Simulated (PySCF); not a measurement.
# C4H12P (tetramethylphosphonium, (CH3)4P+): the cost of one run

The runs use PySCF 2.14.0, with density-fitted response routines of our own; the level of theory stands in each step. All values are computed, except where a source is named. Atoms count from 0, in the outputs and in this text.

### 1 The starting structure

17 atoms, charge 1, multiplicity 1; geometry from: GFN2-xTB. The atoms were then displaced at random by about 0.01 Å, so the start is not that level's minimum.

Bonds of the start (Å): C0–P1 1.81, P1–C2 1.81, P1–C3 1.78, P1–C4 1.81, C0–H5 1.12, C0–H6 1.07, C0–H7 1.10, C2–H8 1.12, C2–H9 1.07, C2–H10 1.08, C3–H11 1.11, C3–H12 1.08, C3–H13 1.09, C4–H14 1.10, C4–H15 1.08, C4–H16 1.11.

### 2 Optimising the geometry at PBE0-D3(BJ)/def2-SVP

Job settings and geometry (Å):

```
{"job": {"xc": "PBE0", "basis": "def2-SVP", "d3": "d3bj", "grid": 1, "shake": 0.01, "kind": "geom"}, "charge": 1, "multiplicity": 1}
C     -0.366210    -1.079050    -1.415240
P     -0.006840    -0.005060    -0.003440
C     -0.055730     1.730950    -0.520370
C     -1.190820    -0.265430     1.299260
C      1.641210    -0.417080     0.614970
H     -1.381340    -0.805200    -1.803200
H     -0.356540    -2.102350    -1.118790
H      0.363590    -0.888160    -2.212660
H      0.200750     2.377580     0.357120
H     -1.029180     1.986630    -0.874570
H      0.688120     1.897160    -1.291620
H     -2.212690    -0.021010     0.939600
H     -1.235580    -1.300170     1.607370
H     -1.011380     0.370020     2.164580
H      1.667090    -1.464670     0.937020
H      2.386420    -0.236420    -0.147370
H      1.882600     0.234090     1.477500
```

Run with:

```
> OMP_NUM_THREADS=1 python probes_run.py task.json out
```

The driver reads the jobs from task.json and runs them one after another.

**Question.** How long does this first job take on 1 thread of Arm Neoverse V1, shared host, and how much memory does it need?

About 58 s, with a peak of 0.6 GiB.
